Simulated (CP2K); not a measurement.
# GFN2-xTB run of H2O3 (trioxidane)

What is the energy change on altering one bond length of H2O3 (trioxidane) at GFN2-xTB? 

Program for the calculation: CP2K 2026.2.

3 further runs of the same task are left out: 3 that didn't finish.

## 1. The molecule

H2O3 has 5 atoms, charge 0, and is taken as a singlet. As SMILES, `OOO`. The coordinates come from a PBE0-D4/def2-TZVP relaxation. This is a higher conformer, about 11 kJ/mol above the lowest found by a separate search.

Bond lengths: O1–O2 1.403 Å, O2–O3 1.403 Å, O1–H4 0.968 Å, O3–H5 0.968 Å. Angles: O1–O2–O3 108.0°, O2–O1–H4 102.8°, O2–O3–H5 102.8°.

## 2. A single-point energy at GFN2-xTB

gas.inp reads:

```
&GLOBAL
 PROJECT_NAME gas
 RUN_TYPE ENERGY
 PRINT_LEVEL MEDIUM
&END GLOBAL

&FORCE_EVAL
 METHOD QUICKSTEP
 &DFT
  &QS
   METHOD XTB
   EPS_DEFAULT 1.0E-10
   &XTB
    GFN_TYPE TBLITE
    &TBLITE
     METHOD GFN2
    &END TBLITE
    CHECK_ATOMIC_CHARGES F
   &END XTB
  &END QS
  ! cluster boundary conditions
  &POISSON
   PERIODIC NONE
   POISSON_SOLVER ANALYTIC
  &END POISSON
  &SCF
   SCF_GUESS ATOMIC
   EPS_SCF 1.0E-07
   MAX_SCF 150
   ADDED_MOS 2
   &DIAGONALIZATION
    ALGORITHM STANDARD
   &END DIAGONALIZATION
   &MIXING
    METHOD DIRECT_P_MIXING
    ALPHA 0.4
   &END MIXING
  &END SCF
  ! extra output
  &PRINT
   &MOMENTS
    PERIODIC F
    REFERENCE COM
    MAX_MOMENT 1
   &END MOMENTS
   &MO ON
    ENERGIES T
    OCCUPATION_NUMBERS T
    NDIGITS 6
    &EACH
     QS_SCF 0
    &END EACH
    ADD_LAST NUMERIC
   &END MO
   &HIRSHFELD OFF
   &END HIRSHFELD
  &END PRINT
 &END DFT
 ! atoms, cell and kinds
 &SUBSYS
  ! vacuum box
  &CELL
   ABC 18.5 17.5 17.5
   PERIODIC NONE
  &END CELL
  &COORD
   O     -0.968320    -0.699970    -0.146130
   O     -0.133650    -0.043580     0.770240
   O      1.173090    -0.066850     0.261080
   H     -1.310410     0.028200    -0.685190
   H      1.239280     0.782200    -0.199990
  &END COORD
  &TOPOLOGY
   &CENTER_COORDINATES
   &END CENTER_COORDINATES
  &END TOPOLOGY
 &END SUBSYS
&END FORCE_EVAL
```

Started as:

```sh
$ OMP_NUM_THREADS=1 cp2k.psmp gas.inp > gas.out
```

Log:

```text
CP2K| version string:                                       CP2K version 2026.2
 CP2K| Input file name                                                   gas.inp

 GLOBAL| Basis set file name                                           BASIS_SET
 GLOBAL| Potential file name                                           POTENTIAL
 GLOBAL| Coordinate file name                                      __STD_INPUT__
 GLOBAL| Method name                                                        CP2K
 GLOBAL| Project name                                                        gas
 GLOBAL| Run type                                                         ENERGY
 GLOBAL| FFT library                                                       FFTW3
 GLOBAL| Diagonalization library                                       ScaLAPACK
 GLOBAL| Global print level                                               MEDIUM
 GLOBAL| Total number of message passing processes                             1
 GLOBAL| Number of threads for this process                                    1
 GLOBAL| CPU model name                                                  UNKNOWN

 CELL| Volume [angstrom^3]:                                          5665.625000
 CELL| Vector a [angstrom]:      18.500     0.000     0.000   |a| =    18.500000
 CELL| Vector b [angstrom]:       0.000    17.500     0.000   |b| =    17.500000
 CELL| Vector c [angstrom]:       0.000     0.000    17.500   |c| =    17.500000
 CELL| Angle (b,c), alpha [degree]:                                    90.000000
 CELL| Angle (a,c), beta  [degree]:                                    90.000000
 CELL| Angle (a,b), gamma [degree]:                                    90.000000
 CELL| Numerically orthorhombic:                                             YES
 CELL| Periodicity                                                          NONE

 GENERATE|  Preliminary Number of Bonds generated:                             0
 GENERATE|  Achieved consistency in connectivity generation.

                  #####   #####        #     #   #     #       #
                 #     # #     #      #    ##### #     #   # #####  ####
                 #     # #           #       #   ###   #       #   #    #
                 #     #  #####     #        #   #  #  #   #   #   ######
                 #   # #       #   #         #   #   # #   #   #   #
                 #    #  #     #  #          #   #  #  # # #   #    #   #
                  #### #  #####  #           #   ###   ##  #   #     ###

                                   GFN2-xTB
                                 Version 0.0
                            Johann V. Pototschnig

 xTB| Parameter file                                             xTB1_parameters
 xTB| Basis expansion STO-NG                                                   6
 xTB| Basis expansion STO-NG for Hydrogen                                      4
 xTB| Repulsive pair potential accuracy                               0.1000E-09
 xTB| Repulsive enhancement factor                                      0.000000
 xTB| Halogen interaction potential                                            T
 xTB| Halogen interaction potential cutoff radius                         20.000
 xTB| Nonbonded interactions                                                   F
 xTB| vdW potential type:                                              DFTD3(BJ)
 xTB| D3 Dispersion: Parameter                                         dftd3.dat
 xTB| Huckel constants ks kp kd                        1.850     2.250     2.000
 xTB| Huckel constants ksp k2sh                                  2.080     2.850
 xTB| Mataga-Nishimoto exponent                                            2.000
 xTB| Repulsion potential exponent                                         1.500
 xTB| Coordination number scaling kcn(s) kcn(p) kc     0.006    -0.003    -0.005
 xTB| Electronegativity scaling                                           -0.007
 xTB| Halogen potential scaling kxr kx2                          1.300     0.440
 xTB| SCC mixer:                                                       AUTO
 xTB| tblite accuracy:                                                 1.000E+00
 xTB| tblite SCC mixer damping:                                            0.400
 xTB| tblite SCC mixer iterations:                                           250
 xTB| tblite SCC mixer memory:                                               250
 xTB| tblite SCC mixer solver:                                         GVD
 xTB| tblite SCC mixer omega0:                                         1.000E-02
 xTB| tblite SCC mixer min weight:                                     1.000E+00
 xTB| tblite SCC mixer max weight:                                     1.000E+05
 xTB| tblite SCC mixer weight factor:                                  1.000E-02

 ATOMIC KIND INFORMATION

  1. Atomic kind: O                                     Number of atoms:       3

     Orbital Basis Set                                                 O _STO-4G

       Number of orbital shell sets:                                           2
       Number of orbital shells:                                               2
       Number of primitive Cartesian functions:                                8
       Number of Cartesian basis functions:                                    4
       Number of spherical basis functions:                                    4
       Norm type:                                                              3

     AE Potential information for                                         Oxygen
       Gaussian exponent of the core charge distribution:               3.753049
       Electronic configuration (s p d ...):                       2   4   0   0

  2. Atomic kind: H                                     Number of atoms:       2

     Orbital Basis Set                                                 H _STO-3G

       Number of orbital shell sets:                                           1
       Number of orbital shells:                                               1
       Number of primitive Cartesian functions:                                3
       Number of Cartesian basis functions:                                    1
       Number of spherical basis functions:                                    1
       Norm type:                                                              3

     AE Potential information for                                       Hydrogen
       Gaussian exponent of the core charge distribution:              12.500000
       Electronic configuration (s p d ...):                       1   0   0   0

 MOLECULE KIND INFORMATION

 All atoms are their own molecule, skipping detailed information

 TOTAL NUMBERS AND MAXIMUM NUMBERS

  Total number of            - Atomic kinds:                                   2
                             - Atoms:                                          5
                             - Shell sets:                                     8
                             - Shells:                                         8
                             - Primitive Cartesian functions:                 30
                             - Cartesian basis functions:                     14
                             - Spherical basis functions:                     14

  Maximum angular momentum of the orbital basis functions:                     1

 MODULE QUICKSTEP: ATOMIC COORDINATES IN ANGSTROM

   Atom Kind Element         X             Y             Z       Z(eff)     Mass
      1    1 O     8      8.317245      8.008915      8.561345   6.0000  15.9994
      2    1 O     8      9.151915      8.665305      9.477715   6.0000  15.9994
      3    1 O     8     10.458655      8.642035      8.968555   6.0000  15.9994
      4    2 H     1      7.975155      8.737085      8.022285   1.0000   1.0079
      5    2 H     1     10.524845      9.491085      8.507485   1.0000   1.0079

 SCF PARAMETERS         Density guess:                                    ATOMIC
                        --------------------------------------------------------
                        max_scf:                                             150
                        max_scf_history:                                       0
                        max_diis:                                              4
                        --------------------------------------------------------
                        eps_scf:                                        1.00E-07
                        eps_scf_history:                                0.00E+00
                        eps_diis:                                       1.00E-01
                        eps_eigval:                                     1.00E-05
                        --------------------------------------------------------
                        level_shift [a.u.]:                             0.000000
                        added MOs                                         4    0
                        --------------------------------------------------------
                        Mixing method:                           DIRECT_P_MIXING
                        --------------------------------------------------------
                        Smear method:                                FERMI_DIRAC
                        Electronic temperature [K]:                        300.0
                        Electronic temperature [a.u.]:                  9.50E-04
                        Accuracy threshold:                             1.00E-06
                        --------------------------------------------------------
                        No outer SCF

 PW_GRID| Information for grid number                                          1
 PW_GRID| Cutoff [a.u.]                                                      1.0
 PW_GRID| spherical cutoff:                                                   NO
 PW_GRID|   Bounds   1             -7       7                Points:          15
 PW_GRID|   Bounds   2             -7       7                Points:          15
 PW_GRID|   Bounds   3             -7       7                Points:          15
 PW_GRID| Volume element (a.u.^3)   11.33         Volume (a.u.^3)     38233.5331
 PW_GRID| Grid span                                                    FULLSPACE

 POISSON| Solver                                                        ANALYTIC
 POISSON| Periodicity                                                       NONE

 Extrapolation method: initial_guess

 Number of electrons:                                                         20
 Number of occupied orbitals:                                                 10
 Number of molecular orbitals:                                                14

 Number of orbital functions:                                                 14
 Number of independent orbital functions:                                     14

 SCF WAVEFUNCTION OPTIMIZATION

  Step     Update method      Time    Convergence         Total energy    Change
  ------------------------------------------------------------------------------
     1 TBLite/Diag 0.40E+00    0.0     0.19806984       -13.0280108009 -1.30E+01
     2 TBLite/Diag 0.40E+00    0.0     0.08543499       -13.0423594847 -1.43E-02
     3 TBLite/Diag 0.40E+00    0.0     0.01629514       -13.0428810998 -5.22E-04
     4 TBLite/Diag 0.40E+00    0.0     0.00512605       -13.0429110971 -3.00E-05
     5 TBLite/Diag 0.40E+00    0.0     0.00047469       -13.0429114074 -3.10E-07
     6 TBLite/Diag 0.40E+00    0.0     0.00019852       -13.0429114515 -4.41E-08
     7 TBLite/Diag 0.40E+00    0.0     0.00001115       -13.0429114517 -1.80E-10
     8 TBLite/Diag 0.40E+00    0.0     0.00000410       -13.0429114517 -4.98E-12
     9 TBLite/Diag 0.40E+00    0.0     0.00000177       -13.0429114517 -3.54E-12
    10 TBLite/Diag 0.40E+00    0.0     0.00000005       -13.0429114517  5.33E-15

  *** SCF run converged in    10 steps ***

  Core Hamiltonian energy:                                    -13.08938182003625
  Repulsive potential energy:                                   0.03312308301147
  Electrostatic energy:                                         0.01432093845719
  Self-consistent dispersion energy:                           -0.00097367049722
  Non-self consistent dispersion energy:                        0.00000001738916
  Correction for halogen bonding:                               0.00000000000000
  Electronic entropic energy:                                  -0.00000000000000
  Fermi energy:                                                -0.21039931778478

  Total energy:                                               -13.04291145167564
  Total energy (extrapolated to T->0):                        -13.04291145167564

 MULLIKEN POPULATION ANALYSIS

  # Atom   Element   Kind        Atomic population                    Net charge
       1     O          1                 6.279188                     -0.279188
       2     O          1                 6.085495                     -0.085495
       3     O          1                 6.279210                     -0.279210
       4     H          2                 0.678054                      0.321946
       5     H          2                 0.678052                      0.321948
 # Total charge                          20.000000                      0.000000

 TB_DIPOLE| Dipole type                                             non-periodic
 TB_DIPOLE| Ref. Point [Bohr]      17.58745936      15.99836819      16.95614654
 TB_DIPOLE| Moment [a.u.]          -0.12976123       0.90465082      -0.72363399
 TB_DIPOLE| Moment [Debye]         -0.32982012       2.29939282      -1.83929396
 TB_DIPOLE| Derivative [a.u.]       0.00000000       0.00000000       0.00000000

 MO| EIGENVALUES AND OCCUPATION NUMBERS
 MO|
 MO|  Index      Eigenvalue [a.u.]        Eigenvalue [eV]             Occupation
 MO|      1              -0.764043             -20.790670               2.000000
 MO|      2              -0.743803             -20.239922               2.000000
 MO|      3              -0.710293             -19.328066               2.000000
 MO|      4              -0.648383             -17.643408               2.000000
 MO|      5              -0.645551             -17.566329               2.000000
 MO|      6              -0.612429             -16.665036               2.000000
 MO|      7              -0.580561             -15.797881               2.000000
 MO|      8              -0.496344             -13.506211               2.000000
 MO|      9              -0.491304             -13.369070               2.000000
 MO|     10              -0.472265             -12.850972               2.000000
 MO|     11              -0.177473              -4.829294               0.000000
 MO|     12              -0.117344              -3.193100               0.000000
 MO|     13               0.091542               2.490986               0.000000
 MO|     14               0.129164               3.514737               0.000000
 MO| Sum:                                                              20.000000
 MO| E(Fermi):           -0.210399 a.u.         -5.725257 eV
 MO| Band gap:            0.294791 a.u.          8.021678 eV

 ENERGY| Total FORCE_EVAL ( QS ) energy [hartree]            -13.042911451675641

 MEMORY| Estimated peak process memory [MiB]                                 139

 -------------------------------------------------------------------------------
 ----                             MULTIGRID INFO                            ----
 -------------------------------------------------------------------------------
 total grid count     :           132              cutoff [a.u.]            1.00

 -------------------------------------------------------------------------------
 -                                                                             -
 -                                T I M I N G                                  -
 -                                                                             -
 -------------------------------------------------------------------------------
 SUBROUTINE                       CALLS  ASD         SELF TIME        TOTAL TIME
                                MAXIMUM       AVERAGE  MAXIMUM  AVERAGE  MAXIMUM
 CP2K                                 1  1.0    0.003    0.003    0.024    0.024
 qs_energies                          1  2.0    0.000    0.000    0.017    0.017
 scf_env_do_scf                       1  3.0    0.000    0.000    0.015    0.015
 scf_env_do_scf_inner_loop           10  4.0    0.001    0.001    0.014    0.014
 qs_scf_new_mos                      10  5.0    0.000    0.000    0.010    0.010
 calculate_dm_sparse                 11  6.0    0.000    0.000    0.007    0.007
 cp_dbcsr_plus_fm_fm_t               11  7.0    0.000    0.000    0.007    0.007
 dbcsr_multiply_generic              11  8.0    0.000    0.000    0.005    0.005
 qs_init_subsys                       1  2.0    0.001    0.001    0.003    0.003
 make_m2s                            22  9.0    0.000    0.000    0.002    0.002
 copy_dbcsr_to_fm                    21  6.3    0.000    0.000    0.002    0.002
 qs_diis_b_step                       9  6.0    0.000    0.000    0.002    0.002
 dbcsr_complete_redistribute         43  8.2    0.001    0.001    0.002    0.002
 qs_ks_update_qs_env                 10  5.0    0.000    0.000    0.002    0.002
 rebuild_ks_matrix                   10  6.0    0.000    0.000    0.002    0.002
 -------------------------------------------------------------------------------

 -------------------------------------------------------------------------------
```

It took 0.28 s on 1 thread of Arm Neoverse V1, shared host.

[end of part 1 of 2]
